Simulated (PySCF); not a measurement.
# C5H7F: core binding energies at several levels of theory, part 3 of 4

PySCF 2.14.0. Atoms count from 0.

## Step 8: Core-electron binding energies: SCAN, X2C

Job settings and geometry (Å):

```
{"job": {"kind": "xps", "basis": "pcX-1"}, "charge": 0, "multiplicity": 1}
C     -1.773583     1.113042    -0.525361
C     -0.861839     0.632618     0.319466
C     -0.363166    -0.776215     0.333564
C      1.106815    -0.915572     0.096458
C      1.961001     0.002325    -0.345108
F      1.534922    -2.153343     0.378896
H     -2.225086     0.482046    -1.297810
H     -2.105205     2.153586    -0.475192
H     -0.428477     1.298446     1.075959
H     -0.570966    -1.240562     1.315214
H     -0.901378    -1.391048    -0.408785
H      3.015906    -0.241369    -0.476624
H      1.605825     1.003036    -0.589334
```

Level: delta-SCF UKS SCAN, pcX-1 on the ionised atom, pcseg-1 elsewhere, spin-free X2C.

The program printed:

```text
ground state, core basis on atom 0 (C), 129 functions
  cycle   1  E = -294.43427360  |g| = 5.69e-01
  cycle   2  E = -294.36319503  |g| = 7.86e-01
  cycle   3  E = -294.50145038  |g| = 1.66e-01
  cycle   4  E = -294.50898818  |g| = 4.18e-02
  cycle   5  E = -294.50932084  |g| = 2.32e-02
  cycle   6  E = -294.50943582  |g| = 4.51e-03
  cycle   7  E = -294.50943958  |g| = 2.04e-03
  cycle   8  E = -294.50943914  |g| = 1.06e-03
  cycle   9  E = -294.50944061  |g| = 3.19e-04
  E(ground) = -294.51551666 Eh
hole in C 1s of atom 0
  cycle   1  E = -283.26218063  |g| = 1.50e+00
  cycle   2  E = -281.51987864  |g| = 2.04e+00
  cycle   3  E = -283.52800383  |g| = 7.35e-01
  cycle   4  E = -283.77315675  |g| = 3.48e-01
  cycle   5  E = -283.81572398  |g| = 1.87e-01
  cycle   6  E = -283.83179513  |g| = 4.99e-02
  cycle   7  E = -283.83288426  |g| = 2.15e-02
  cycle   8  E = -283.83310345  |g| = 8.24e-03
  cycle   9  E = -283.83314649  |g| = 4.63e-03
  cycle  10  E = -283.83316025  |g| = 2.81e-03
  cycle  11  E = -283.83316715  |g| = 8.20e-04
  cycle  12  E = -283.83316794  |g| = 5.44e-04
  cycle  13  E = -283.83316902  |g| = 2.01e-04
  E(ion) = -283.83893338 Eh   <S^2> = 0.7865   hole on atom = 1.000   binding energy = 290.525 eV
ground state, core basis on atom 1 (C), 129 functions
  cycle   1  E = -294.50893249  |g| = 6.00e-02
  cycle   2  E = -294.50557054  |g| = 1.26e-01
  cycle   3  E = -294.50979785  |g| = 8.14e-03
  cycle   4  E = -294.50980987  |g| = 5.64e-03
  cycle   5  E = -294.50981653  |g| = 1.87e-03
  cycle   6  E = -294.50981630  |g| = 5.70e-04
  cycle   7  E = -294.50981778  |g| = 1.97e-04
  E(ground) = -294.51617224 Eh
hole in C 1s of atom 1
  cycle   1  E = -283.24943663  |g| = 1.51e+00
  cycle   2  E = -281.21082745  |g| = 2.18e+00
  cycle   3  E = -283.47921265  |g| = 7.65e-01
  cycle   4  E = -283.74974163  |g| = 3.87e-01
  cycle   5  E = -283.80091139  |g| = 1.79e-01
  cycle   6  E = -283.81613775  |g| = 6.74e-02
  cycle   7  E = -283.81830521  |g| = 2.60e-02
  cycle   8  E = -283.81872551  |g| = 8.63e-03
  cycle   9  E = -283.81880402  |g| = 4.94e-03
  cycle  10  E = -283.81884295  |g| = 3.81e-03
  cycle  11  E = -283.81886897  |g| = 2.14e-03
  cycle  12  E = -283.81888119  |g| = 1.39e-03
  cycle  13  E = -283.81888763  |g| = 6.85e-04
  cycle  14  E = -283.81888868  |g| = 2.57e-04
  E(ion) = -283.82469244 Eh   <S^2> = 0.8108   hole on atom = 1.000   binding energy = 290.930 eV
ground state, core basis on atom 2 (C), 129 functions
  cycle   1  E = -294.50877003  |g| = 4.66e-02
  cycle   2  E = -294.50789398  |g| = 7.26e-02
  cycle   3  E = -294.50920325  |g| = 1.50e-02
  cycle   4  E = -294.50926048  |g| = 4.70e-03
  cycle   5  E = -294.50926516  |g| = 1.64e-03
  cycle   6  E = -294.50926644  |g| = 3.82e-04
  E(ground) = -294.51541604 Eh
hole in C 1s of atom 2
  cycle   1  E = -283.24205082  |g| = 1.51e+00
  cycle   2  E = -282.38134918  |g| = 1.92e+00
  cycle   3  E = -283.65860354  |g| = 5.37e-01
  cycle   4  E = -283.71793902  |g| = 3.94e-01
  cycle   5  E = -283.80060710  |g| = 6.92e-02
  cycle   6  E = -283.80219011  |g| = 3.94e-02
  cycle   7  E = -283.80273112  |g| = 1.01e-02
  cycle   8  E = -283.80277927  |g| = 4.74e-03
  cycle   9  E = -283.80279705  |g| = 3.11e-03
  cycle  10  E = -283.80280679  |g| = 1.80e-03
  cycle  11  E = -283.80282067  |g| = 1.42e-03
  cycle  12  E = -283.80283550  |g| = 1.14e-03
  cycle  13  E = -283.80285275  |g| = 7.16e-04
  cycle  14  E = -283.80285925  |g| = 4.31e-04
  E(ion) = -283.80827049 Eh   <S^2> = 0.7746   hole on atom = 1.000   binding energy = 291.356 eV
ground state, core basis on atom 3 (C), 129 functions
  cycle   1  E = -294.50964472  |g| = 4.27e-02
  cycle   2  E = -294.50925186  |g| = 5.70e-02
  cycle   3  E = -294.50999108  |g| = 1.13e-02
  cycle   4  E = -294.51001526  |g| = 5.91e-03
  cycle   5  E = -294.51002522  |g| = 1.37e-03
  cycle   6  E = -294.51002475  |g| = 3.45e-04
  E(ground) = -294.51595803 Eh
hole in C 1s of atom 3
  cycle   1  E = -283.17809876  |g| = 1.51e+00
  cycle   2  E = -279.71447578  |g| = 2.72e+00
  cycle   3  E = -282.66092829  |g| = 1.60e+00
  cycle   4  E = -283.65198973  |g| = 4.71e-01
  cycle   5  E = -283.71752496  |g| = 2.55e-01
  cycle   6  E = -283.74170346  |g| = 7.32e-02
  cycle   7  E = -283.74437458  |g| = 2.86e-02
  cycle   8  E = -283.74484184  |g| = 1.26e-02
  cycle   9  E = -283.74500715  |g| = 7.09e-03
  cycle  10  E = -283.74507984  |g| = 6.80e-03
  cycle  11  E = -283.74516605  |g| = 2.98e-03
  cycle  12  E = -283.74518929  |g| = 1.54e-03
  cycle  13  E = -283.74519383  |g| = 7.41e-04
  cycle  14  E = -283.74519519  |g| = 4.22e-04
  E(ion) = -283.75133658 Eh   <S^2> = 0.8405   hole on atom = 1.000   binding energy = 292.920 eV
ground state, core basis on atom 4 (C), 129 functions
  cycle   1  E = -294.50919430  |g| = 5.19e-02
  cycle   2  E = -294.50691826  |g| = 1.05e-01
  cycle   3  E = -294.50979338  |g| = 9.70e-03
  cycle   4  E = -294.50981081  |g| = 6.18e-03
  cycle   5  E = -294.50981766  |g| = 1.46e-03
  cycle   6  E = -294.50981836  |g| = 4.81e-04
  E(ground) = -294.51630463 Eh
hole in C 1s of atom 4
  cycle   1  E = -283.27611825  |g| = 1.50e+00
  cycle   2  E = -282.45321387  |g| = 1.85e+00
  cycle   3  E = -283.74891434  |g| = 4.65e-01
  cycle   4  E = -283.80314560  |g| = 3.37e-01
  cycle   5  E = -283.84068923  |g| = 9.96e-02
  cycle   6  E = -283.84454657  |g| = 3.02e-02
  cycle   7  E = -283.84499993  |g| = 1.02e-02
  cycle   8  E = -283.84505105  |g| = 5.89e-03
  cycle   9  E = -283.84507956  |g| = 2.08e-03
  cycle  10  E = -283.84508574  |g| = 1.56e-03
  cycle  11  E = -283.84508731  |g| = 4.61e-04
  E(ion) = -283.85126257 Eh   <S^2> = 0.7785   hole on atom = 1.000   binding energy = 290.211 eV
ground state, core basis on atom 5 (F), 129 functions
  cycle   1  E = -294.50602850  |g| = 4.35e-02
  cycle   2  E = -294.50530701  |g| = 5.88e-02
  cycle   3  E = -294.50619161  |g| = 2.02e-02
  cycle   4  E = -294.50628817  |g| = 6.53e-03
  cycle   5  E = -294.50629737  |g| = 1.41e-03
  cycle   6  E = -294.50629791  |g| = 2.74e-04
  E(ground) = -294.51437889 Eh
hole in F 1s of atom 5
  cycle   1  E = -268.15109912  |g| = 2.57e+00
  cycle   2  E = -266.33532314  |g| = 2.63e+00
  cycle   3  E = -266.60022658  |g| = 1.73e+00
  cycle   4  E = -268.86730715  |g| = 5.59e-01
  cycle   5  E = -268.93890338  |g| = 3.98e-01
  cycle   6  E = -269.02647501  |g| = 1.12e-01
  cycle   7  E = -269.03295588  |g| = 1.45e-02
  cycle   8  E = -269.03304592  |g| = 7.09e-03
  cycle   9  E = -269.03307302  |g| = 2.28e-03
  cycle  10  E = -269.03307561  |g| = 1.70e-03
  cycle  11  E = -269.03307819  |g| = 9.17e-04
  cycle  12  E = -269.03307935  |g| = 7.35e-04
  cycle  13  E = -269.03308421  |g| = 5.99e-04
  cycle  14  E = -269.03308967  |g| = 3.72e-04
  E(ion) = -269.04654682 Eh   <S^2> = 0.7581   hole on atom = 1.000   binding energy = 693.015 eV
```

Run time: 26 s. Hardware: 1 thread of Intel Xeon 6975P-C, shared host; peak memory 0.5 GiB.

The holes in one table. −ε is the ground-state orbital energy:

```csv
hole,stands for,environment,ΔSCF (eV),−ε (eV),⟨S²⟩
C1s on C0,C0,terminal =CH2 carbon,290.52,273.7,0.786
C1s on C1,C1,alkene CH,290.93,274.0,0.811
C1s on C2,C2,allylic sp3 CH2,291.36,274.2,0.775
C1s on C3,C3,fully substituted alkene carbon,292.92,276.0,0.841
C1s on C4,C4,terminal =CH2 carbon,290.21,273.3,0.779
F1s on F5,F5,vinylic fluorine,693.02,666.7,0.758
```

## Step 9: X-ray photoelectron lines: SCAN, X2C

Same as in step 8 but for these lines:

```diff
@@ -1,2 +1,2 @@
-{"job": {"kind": "xps", "basis": "pcX-1"}, "charge": 0, "multiplicity": 1}
+{"job": {"kind": "xps", "basis": "def2-TZVP"}, "charge": 0, "multiplicity": 1}
 C     -1.773583     1.113042    -0.525361
```

With the program's defaults for keys left out, this is: delta-SCF UKS SCAN, def2-TZVP on the ionised atom, pcseg-1 elsewhere, spin-free X2C.

The program printed:

```text
ground state, core basis on atom 0 (C), 136 functions
  cycle   1  E = -294.45034720  |g| = 5.77e-01
  cycle   2  E = -294.37539788  |g| = 8.00e-01
  cycle   3  E = -294.52066422  |g| = 1.64e-01
  cycle   4  E = -294.52799206  |g| = 4.19e-02
  cycle   5  E = -294.52834074  |g| = 2.23e-02
  cycle   6  E = -294.52844789  |g| = 4.70e-03
  cycle   7  E = -294.52845199  |g| = 2.11e-03
  cycle   8  E = -294.52845251  |g| = 1.06e-03
  cycle   9  E = -294.52845290  |g| = 3.53e-04
  E(ground) = -294.53503794 Eh
hole in C 1s of atom 0
  cycle   1  E = -283.28027578  |g| = 1.46e+00
  cycle   2  E = -281.55436771  |g| = 1.91e+00
  cycle   3  E = -283.49804235  |g| = 7.71e-01
  cycle   4  E = -283.77187381  |g| = 3.56e-01
  cycle   5  E = -283.81923213  |g| = 1.90e-01
  cycle   6  E = -283.83657168  |g| = 5.36e-02
  cycle   7  E = -283.83782656  |g| = 2.40e-02
  cycle   8  E = -283.83810448  |g| = 9.29e-03
  cycle   9  E = -283.83816023  |g| = 4.76e-03
  cycle  10  E = -283.83817566  |g| = 3.07e-03
  cycle  11  E = -283.83818443  |g| = 1.04e-03
  cycle  12  E = -283.83818649  |g| = 6.77e-04
  cycle  13  E = -283.83818628  |g| = 2.50e-04
  E(ion) = -283.84405623 Eh   <S^2> = 0.7856   hole on atom = 1.000   binding energy = 290.916 eV
ground state, core basis on atom 1 (C), 136 functions
  cycle   1  E = -294.52869106  |g| = 3.23e-02
  cycle   2  E = -294.52777243  |g| = 6.65e-02
  cycle   3  E = -294.52896320  |g| = 6.10e-03
  cycle   4  E = -294.52897173  |g| = 2.97e-03
  cycle   5  E = -294.52897355  |g| = 1.25e-03
  cycle   6  E = -294.52897277  |g| = 4.20e-04
  E(ground) = -294.53589108 Eh
hole in C 1s of atom 1
  cycle   1  E = -283.26743562  |g| = 1.47e+00
  cycle   2  E = -281.23846628  |g| = 2.06e+00
  cycle   3  E = -283.45540811  |g| = 7.96e-01
  cycle   4  E = -283.74811932  |g| = 3.97e-01
  cycle   5  E = -283.80476051  |g| = 1.81e-01
  cycle   6  E = -283.82117072  |g| = 6.97e-02
  cycle   7  E = -283.82346088  |g| = 2.81e-02
  cycle   8  E = -283.82394450  |g| = 9.31e-03
  cycle   9  E = -283.82403629  |g| = 5.34e-03
  cycle  10  E = -283.82408765  |g| = 4.33e-03
  cycle  11  E = -283.82412561  |g| = 2.71e-03
  cycle  12  E = -283.82414695  |g| = 1.80e-03
  cycle  13  E = -283.82415809  |g| = 8.52e-04
  cycle  14  E = -283.82415939  |g| = 3.29e-04
  E(ion) = -283.83004454 Eh   <S^2> = 0.8138   hole on atom = 1.000   binding energy = 291.321 eV
ground state, core basis on atom 2 (C), 136 functions
  cycle   1  E = -294.52812547  |g| = 2.62e-02
  cycle   2  E = -294.52770329  |g| = 4.71e-02
  cycle   3  E = -294.52828058  |g| = 7.99e-03
  cycle   4  E = -294.52829637  |g| = 2.61e-03
  cycle   5  E = -294.52829771  |g| = 8.18e-04
  cycle   6  E = -294.52829679  |g| = 3.79e-04
  E(ground) = -294.53495019 Eh
hole in C 1s of atom 2
  cycle   1  E = -283.26054890  |g| = 1.48e+00
  cycle   2  E = -282.39637578  |g| = 1.82e+00
  cycle   3  E = -283.63409338  |g| = 5.82e-01
  cycle   4  E = -283.72645585  |g| = 3.89e-01
  cycle   5  E = -283.80645600  |g| = 6.75e-02
  cycle   6  E = -283.80799466  |g| = 3.81e-02
  cycle   7  E = -283.80849539  |g| = 1.09e-02
  cycle   8  E = -283.80854938  |g| = 4.59e-03
  cycle   9  E = -283.80856758  |g| = 3.25e-03
  cycle  10  E = -283.80857780  |g| = 1.84e-03
  cycle  11  E = -283.80859069  |g| = 1.46e-03
  cycle  12  E = -283.80860775  |g| = 1.18e-03
  cycle  13  E = -283.80862668  |g| = 7.41e-04
  cycle  14  E = -283.80863364  |g| = 4.23e-04
  E(ion) = -283.81413354 Eh   <S^2> = 0.7743   hole on atom = 1.000   binding energy = 291.728 eV
ground state, core basis on atom 3 (C), 136 functions
  cycle   1  E = -294.53398371  |g| = 2.37e-02
  cycle   2  E = -294.53388914  |g| = 3.17e-02
  cycle   3  E = -294.53409207  |g| = 6.91e-03
  cycle   4  E = -294.53410021  |g| = 2.58e-03
  cycle   5  E = -294.53409940  |g| = 8.10e-04
  cycle   6  E = -294.53410189  |g| = 2.96e-04
  E(ground) = -294.54064339 Eh
hole in C 1s of atom 3
  cycle   1  E = -283.20337100  |g| = 1.47e+00
  cycle   2  E = -279.78357431  |g| = 2.56e+00
  cycle   3  E = -282.06972489  |g| = 2.02e+00
  cycle   4  E = -283.64943431  |g| = 4.83e-01
  cycle   5  E = -283.72412187  |g| = 2.95e-01
  cycle   6  E = -283.75483712  |g| = 5.24e-02
  cycle   7  E = -283.75589972  |g| = 4.20e-02
  cycle   8  E = -283.75682219  |g| = 1.20e-02
  cycle   9  E = -283.75696714  |g| = 7.50e-03
  cycle  10  E = -283.75709312  |g| = 4.50e-03
  cycle  11  E = -283.75714345  |g| = 3.07e-03
  cycle  12  E = -283.75715432  |g| = 1.88e-03
  cycle  13  E = -283.75715795  |g| = 8.82e-04
  cycle  14  E = -283.75715939  |g| = 4.67e-04
  E(ion) = -283.76330259 Eh   <S^2> = 0.8427   hole on atom = 1.000   binding energy = 293.266 eV
ground state, core basis on atom 4 (C), 136 functions
  cycle   1  E = -294.52911492  |g| = 2.70e-02
  cycle   2  E = -294.52849044  |g| = 5.51e-02
  cycle   3  E = -294.52930422  |g| = 5.92e-03
  cycle   4  E = -294.52931037  |g| = 2.69e-03
  cycle   5  E = -294.52931046  |g| = 8.84e-04
  cycle   6  E = -294.52931159  |g| = 3.14e-04
  E(ground) = -294.53626309 Eh
hole in C 1s of atom 4
  cycle   1  E = -283.29412754  |g| = 1.47e+00
  cycle   2  E = -282.44384748  |g| = 1.73e+00
  cycle   3  E = -283.72172090  |g| = 5.15e-01
  cycle   4  E = -283.81244351  |g| = 3.16e-01
  cycle   5  E = -283.84495489  |g| = 1.10e-01
  cycle   6  E = -283.84970023  |g| = 3.48e-02
  cycle   7  E = -283.85029889  |g| = 1.13e-02
  cycle   8  E = -283.85036400  |g| = 6.19e-03
  cycle   9  E = -283.85039961  |g| = 2.63e-03
  cycle  10  E = -283.85040715  |g| = 2.02e-03
  cycle  11  E = -283.85041173  |g| = 5.50e-04
  cycle  12  E = -283.85041162  |g| = 2.22e-04
  E(ion) = -283.85665360 Eh   <S^2> = 0.7787   hole on atom = 1.000   binding energy = 290.607 eV
ground state, core basis on atom 5 (F), 136 functions
  cycle   1  E = -294.56753665  |g| = 4.84e-02
  cycle   2  E = -294.56720405  |g| = 6.32e-02
  cycle   3  E = -294.56773018  |g| = 1.34e-02
  cycle   4  E = -294.56775440  |g| = 4.42e-03
  cycle   5  E = -294.56775864  |g| = 1.64e-03
  cycle   6  E = -294.56776009  |g| = 3.33e-04
  E(ground) = -294.57578103 Eh
hole in F 1s of atom 5
  cycle   1  E = -268.20266964  |g| = 2.46e+00
  cycle   2  E = -266.41355998  |g| = 2.42e+00
  cycle   3  E = -266.39995792  |g| = 1.76e+00
  cycle   4  E = -268.87245700  |g| = 6.14e-01
  cycle   5  E = -268.98339712  |g| = 3.90e-01
  cycle   6  E = -269.06604242  |g| = 1.16e-01
  cycle   7  E = -269.07288183  |g| = 1.59e-02
  cycle   8  E = -269.07297999  |g| = 8.56e-03
  cycle   9  E = -269.07300640  |g| = 4.98e-03
  cycle  10  E = -269.07302121  |g| = 2.01e-03
  cycle  11  E = -269.07302451  |g| = 8.42e-04
  cycle  12  E = -269.07302660  |g| = 7.25e-04
  cycle  13  E = -269.07303040  |g| = 5.94e-04
  cycle  14  E = -269.07303515  |g| = 4.15e-04
  E(ion) = -269.08689449 Eh   <S^2> = 0.7577   hole on atom = 1.000   binding energy = 693.588 eV
```

It took 29 s on 1 thread of Intel Xeon 6975P-C, shared host; peak memory 0.5 GiB.

The holes in one table. −ε is the ground-state orbital energy:

| hole | stands for | environment | ΔSCF (eV) | −ε (eV) | ⟨S²⟩ |
| --- | --- | --- | --- | --- | --- |
| C1s on C0 | C0 | terminal =CH2 carbon | 290.92 | 273.7 | 0.786 |
| C1s on C1 | C1 | alkene CH | 291.32 | 274.1 | 0.814 |
| C1s on C2 | C2 | allylic sp3 CH2 | 291.73 | 274.2 | 0.774 |
| C1s on C3 | C3 | fully substituted alkene carbon | 293.27 | 275.9 | 0.843 |
| C1s on C4 | C4 | terminal =CH2 carbon | 290.61 | 273.3 | 0.779 |
| F1s on F5 | F5 | vinylic fluorine | 693.59 | 667.1 | 0.758 |

(Continued in part 4 of 4.)
